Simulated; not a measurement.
# Wurtzite InN: cohesive energy by level of theory

No measured value is used here.

| level (code) | value (eV/atom) | cell (Å³/atom) |
|---|---|---|
| LDA | [?] | 15.05 |
| PBE | 3.68 | 16.06 |
| PBEsol | 4.08 | 15.47 |
| r²SCAN | 3.69 | 15.59 |
| B3LYP (VWN-RPA form) | [?] | 15.99 |
| HSE06 | 3.54 | 15.45 |
| PBE0 | 3.54 | 15.43 |
| r²SCAN0 | 3.50 | 15.23 |
| r²SCANh | 3.61 | 15.44 |
| Hartree–Fock | [?] | 15.50 |

Task: Complete the blanks.

Result: 
- LDA, value (eV/atom): 4.61
- B3LYP (VWN-RPA form), value (eV/atom): 3.27
- Hartree–Fock, value (eV/atom): 1.64

Free atoms are spin-polarised, in the lowest state found; at levels without +SOC their spin–orbit coupling is left out.  Density-functional levels without +SOC have no spin–orbit coupling, which shifts binding energies of heavy elements. Each level is taken at its own relaxed cell. Cutoffs and k meshes differ between the levels. The program's density-functional and Hartree–Fock values are scalar-relativistic unless marked +SOC, with PAW data made under PBE.
